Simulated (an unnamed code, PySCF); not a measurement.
Species: difluoroborinic acid, sum formula HBOF2 (charge 0, singlet). 
Coordinates optimised at B3LYP-D3(BJ)/def2-TZVP (unnamed code):
```
B
F 1 1.3217
F 1 1.3324 2 118.24
O 1 1.3483 2 119.47 3 180.00
H 4 0.9626 1 114.10 2 -180.00
```
Charge 0, spin multiplicity 1.


Quantity: enthalpy of formation at 298 K (from the atomisation energy, B3LYP-D3(BJ)/def2-TZVP harmonic zero-point and thermal terms from the unnamed code, and the atoms' enthalpies of formation in the G2/97 table, which holds older values for B and Si; no spin-orbit terms, and no core term in the frozen-core levels), in kcal/mol. Valence correlation only, unless marked. UHF or UKS for open shells. Spin-orbit coupling is left out. Non-relativistic. The coupled-cluster limit lacks core correlation, which all-electron functionals hold. Basis-set limits of correlation are two-point, X^-3; Hartree-Fock from the larger set.

```csv
level,program,enthalpy of formation at 298 K (kcal/mol)
HF/6-31G*,unnamed code,-114.6
M06-L/def2-TZVPD,PySCF,-251.3
r2SCAN-D3(BJ)/def2-TZVPD,unnamed code + dftd3,-262.4
BHLYP/def2-TZVPD,unnamed code,-231.2
```

Question: Predict the CCSD(T)/CBS(cc-pVTZ,cc-pVQZ) result (unnamed code).

Answer: -260.8 kcal/mol
